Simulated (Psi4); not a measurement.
# C2H7P (dimethylphosphine) at CAM-B3LYP/def2-SVP (sweep point 4)

What is the vertical electron affinity of C2H7P (dimethylphosphine) at CAM-B3LYP/def2-SVP (sweep point 4)? 

Program for the calculation: Psi4 1.11.

### 1 The system as given

The species is C2H7P (10 atoms), meant as a singlet with charge 0. SMILES: `CPC`. Geometry: relaxed at PBE0-D4/def2-TZVP.

Bond lengths: C1–P2 1.844 Å, P2–C3 1.844 Å, C1–H4 1.092 Å, C1–H5 1.092 Å, C1–H6 1.092 Å, P2–H7 1.422 Å, C3–H8 1.092 Å, C3–H9 1.092 Å, C3–H10 1.092 Å. Some angles: C1–P2–C3 100.2°, C1–P2–H7 97.1°, C3–P2–H7 97.1°, P2–C1–H4 113.1°, P2–C1–H5 109.3°, P2–C1–H6 108.8°, P2–C3–H8 108.8°, P2–C3–H9 109.3°, P2–C3–H10 113.1°, H4–C1–H5 109.1°.

### 2 A single-point energy at CAM-B3LYP/def2-SVP (sweep point 4)

Input file c2h7p.py:

```python
import psi4

psi4.set_memory('1600 MB')
psi4.set_num_threads(1)
psi4.core.set_output_file('run.log', False)

mol = psi4.geometry("""
0 1
C     -0.939890     0.562750    -0.912230
P      0.641740     0.851990    -0.010090
C      0.649850    -0.610720     1.112180
H     -1.045210    -0.461770    -1.274720
H     -1.003490     1.248870    -1.759000
H     -1.773550     0.787080    -0.243020
H      1.509100     0.316840    -1.001430
H     -0.090800    -0.454900     1.899770
H      1.627440    -0.693200     1.591080
H      0.424820    -1.546950     0.597430
units angstrom
symmetry c1
""")

psi4.set_options({
    'puream': True,
    'scf_type': 'pk',
    'dft_radial_points': 99,
    'dft_spherical_points': 590,
})

energy_value = psi4.energy('cam-b3lyp/def2-SVP', molecule=mol)
print(f'total energy {energy_value:.8f} hartree = {energy_value * 27.211386:.5f} eV')
```

Started as:

```bash
$ python c2h7p.py
```

run.log:

```text
[...]
  Running in c1 symmetry.
[...]
  Nuclear repulsion =  113.554273228742375
[...]
  Multiplicity = 1
[...]
  Nalpha       = 17
  Nbeta        = 17
[...]
    Number of basis functions: 81
[...]
   @RKS iter   1:  -421.34265032876903   -3.26093e-01   7.84371e-03 DIIS/ADIIS
[...]
   @RKS iter   7:  -421.55793760014848   -1.07767e-07   8.41041e-07 DIIS
[...]
    Orbital Energies [Eh]
    ---------------------
    Doubly Occupied:
       1A    -77.111562     2A    -10.254839     3A    -10.254792
       4A     -6.611370     5A     -4.778163     6A     -4.778097
       7A     -4.772689     8A     -0.824748     9A     -0.762660
      10A     -0.628567    11A     -0.502607    12A     -0.494230
      13A     -0.469845    14A     -0.464848    15A     -0.400195
      16A     -0.396139    17A     -0.289999
[...]
  @RKS Final Energy:  -421.55793760014848
   => Energetics <=
    Nuclear Repulsion Energy =            113.5542732287423746
    One-Electron Energy =                -803.9305741312143709
    Two-Electron Energy =                 296.0637567544036983
    DFT Exchange-Correlation Energy =     -27.2453934520802292
    Empirical Dispersion Energy =           0.0000000000000000
    VV10 Nonlocal Energy =                  0.0000000000000000
    Total Energy =                       -421.5579376001484775
[...]
 Multipole Moments:
 ------------------------------------------------------------------------------------
     Multipole            Electronic (a.u.)      Nuclear  (a.u.)        Total (a.u.)
 ------------------------------------------------------------------------------------
 L = 1.  Multiply by 2.5417464519 to convert [e a0] to [Debye]
 Dipole X            :          2.1618480           -2.3793677           -0.2175198
 Dipole Y            :          3.3937129           -3.8119923           -0.4182794
 Dipole Z            :          0.2695133           -0.3411502           -0.0716369
 Magnitude           :                                                    0.4768693
[...]
```

Standard output:

```text
total energy -421.55793760 hartree = -11471.17576 eV
```

It took 20 s on 1 thread of Intel Xeon at 2.70GHz, shared host; peak memory 0.92 GiB.

### 3 The doublet anion, same level

Input file c2h7p.py:

```python
import psi4

psi4.set_memory(1600000000)
psi4.set_num_threads(1)
psi4.core.set_output_file('psi4.out', False)

m = psi4.geometry("""
-1 2
C     -0.939890     0.562750    -0.912230
P      0.641740     0.851990    -0.010090
C      0.649850    -0.610720     1.112180
H     -1.045210    -0.461770    -1.274720
H     -1.003490     1.248870    -1.759000
H     -1.773550     0.787080    -0.243020
H      1.509100     0.316840    -1.001430
H     -0.090800    -0.454900     1.899770
H      1.627440    -0.693200     1.591080
H      0.424820    -1.546950     0.597430
symmetry c1
""")

psi4.set_options({
    'reference': 'uks',
    'puream': True,
    'scf_type': 'pk',
    'dft_radial_points': 99,
    'dft_spherical_points': 590,
    'maxiter': 100,
})

E = psi4.energy("cam-b3lyp/def2-SVP", molecule=m)
print('E =', round(E, 9))
```

Started as:

```bash
$ python c2h7p.py
```

psi4.out:

```text
[...]
  Running in c1 symmetry.
[...]
  Nuclear repulsion =  113.554273228742375
[...]
  Multiplicity = 2
[...]
  Nalpha       = 18
  Nbeta        = 17
[...]
    Number of basis functions: 81
[...]
   @UKS iter   1:  -421.05676069250330   -4.02035e-02   9.65996e-03 DIIS/ADIIS
[...]
   @UKS iter  10:  -421.42393479355962   -6.17401e-08   7.03385e-07 DIIS
[...]
   @S^2 Observed:                7.533453992E-01
[...]
    Orbital Energies [Eh]
    ---------------------
    Alpha Occupied:
       1A    -76.890515     2A    -10.044147     3A    -10.044096
       4A     -6.386073     5A     -4.553938     6A     -4.552322
       7A     -4.548540     8A     -0.618796     9A     -0.563603
      10A     -0.421462    11A     -0.302478    12A     -0.294746
      13A     -0.270821    14A     -0.268183    15A     -0.195469
      16A     -0.191759    17A     -0.081470    18A      0.163859
    Alpha Virtual:
      19A      0.255638    20A      0.311298    21A      0.328153
      22A      0.335949    23A      0.351989    24A      0.360044
      25A      0.379887    26A      0.380581    27A      0.579285
[...]
  @UKS Final Energy:  -421.42393479355962
   => Energetics <=
    Nuclear Repulsion Energy =            113.5542732287423746
    One-Electron Energy =                -810.9542717161550627
    Two-Electron Energy =                 303.3561553059088283
    DFT Exchange-Correlation Energy =     -27.3800916120558462
    Empirical Dispersion Energy =           0.0000000000000000
    VV10 Nonlocal Energy =                  0.0000000000000000
    Total Energy =                       -421.4239347935596243
[...]
 Multipole Moments:
 ------------------------------------------------------------------------------------
     Multipole            Electronic (a.u.)      Nuclear  (a.u.)        Total (a.u.)
 ------------------------------------------------------------------------------------
 L = 1.  Multiply by 2.5417464519 to convert [e a0] to [Debye]
 Dipole X            :          2.2903382           -2.3793677           -0.0890295
 Dipole Y            :          3.5800397           -3.8119923           -0.2319525
 Dipole Z            :          0.2775221           -0.3411502           -0.0636281
 Magnitude           :                                                    0.2564698
[...]
```

The script printed:

```text
E = -421.423934794
```

Run time: 35 s. Hardware: 1 thread of Intel Xeon at 2.70GHz, shared host; peak memory 0.92 GiB.

### 4 Results

Level: CAM-B3LYP/def2-SVP (sweep point 4).

| quantity | value |
| --- | --- |
| singlet C2H7P: total energy | -421.55794 Eh |
| singlet C2H7P: dipole moment | 1.21 D |
| singlet C2H7P: HOMO energy | -7.89 eV |
| singlet C2H7P: LUMO energy | 2.31 eV |
| singlet C2H7P: HOMO–LUMO gap | 10.20 eV |
| doublet anion: total energy | -421.42393 Eh |
| doublet anion: HOMO energy (highest over α and β) | 4.46 eV |
| doublet anion: LUMO energy (lowest over α and β) | 6.96 eV |
| doublet anion: ⟨S²⟩ | 0.753 |
| vertical electron affinity (to the doublet anion) | -3.646 eV |

In words: The anion lies 3.65 eV (352 kJ/mol) above the neutral: the electron isn't bound at this level, and such a value depends on the basis. Without diffuse functions anions come out too high. The HOMO (doublet anion) lies at positive energy, 4.46 eV; only total energies tell whether the electron is bound.
